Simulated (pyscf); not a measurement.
O=Ru(=O)=O [singlet] + hydrogen fluoride (HF) -> O=RuH(=O)(=O)–F, an insertion (singlet surface; F–H broken, F–Ru, H–Ru formed). Structures and frequencies: ωB97X-D3(BJ)/def2-SVP in PySCF. Energies in kcal/mol from the separated reactants.

Small-basis levels: PySCF, no dispersion term, spherical d functions. 

Task: Quick B3LYP/6-31G*+LANL2DZ single points give ΔE‡ = 47.6 kcal/mol and ΔE = +43.0 kcal/mol. What does ωB97M-D3(BJ)/def2-TZVP give, and how far is the quick result from it?

Result: ωB97M-D3(BJ)/def2-TZVP gives ΔE‡ = 56.9 kcal/mol and ΔE = +51.6 kcal/mol. B3LYP/6-31G*+LANL2DZ lies 9.3 kcal/mol under it in the barrier and 8.7 kcal/mol under it in the reaction energy, so on this step it does not hold to within 3.0 kcal/mol. ωB97M-D3(BJ)/def2-TZVP has limits of its own. The same reactants have a lower exit, to O=Ru(=O)(OH)–F [singlet] (barrier +14.2 kcal/mol at ωB97M-D3(BJ)/def2-TZVP, against +56.9 kcal/mol here). O=RuH(=O)(=O)–F lies 79.8 kcal/mol over its isomer O=Ru(=O)(OH)–F [singlet] (electronic energy, ωB97M-D3(BJ)/def2-TZVP). One saddle was located; it need not be the lowest between these sides. In the def2 sets elements past Kr carry core potentials, without spin-orbit coupling.
